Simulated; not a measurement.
# How the elastic constant C44 of zinc-blende GaSb moves with the method

No measured value of C44 is used here.

| level (code) | value (GPa) | cell (Å³/atom) |
|---|---|---|
| LDA | 42.5 | 27.65 |
| BLYP | 32.4 | 32.04 |
| PBE | 36.8 | 29.99 |
| PBEsol | 39.8 | 28.53 |
| revPBE | 35.5 | 30.73 |
| RPBE | 35.0 | 31.02 |
| PBE-D3(BJ) | 39.4 | 28.78 |
| r²SCAN | 43.6 | 28.83 |
| r²SCAN+rVV10 | [?] | 28.43 |
| HSE06 | [?] | 28.32 |
| LC-ωPBE | [?] | 27.07 |

Q: What belongs in the gaps?

A: 
- r²SCAN+rVV10, value (GPa): 44.2
- HSE06, value (GPa): 45.1
- LC-ωPBE, value (GPa): 56.6

LDA, BLYP, PBE, PBEsol, revPBE, RPBE, PBE-D3(BJ): the solid has no gap at this level, which affects its response. PBE-D3(BJ): the dispersion coefficients are held fixed in the derivatives. Values are at the level's own relaxed cell; HSE06 at the measured cell. Cutoffs and k meshes differ between the levels. The program's density-functional and Hartree–Fock values are scalar-relativistic unless marked +SOC, with PAW data made under PBE.
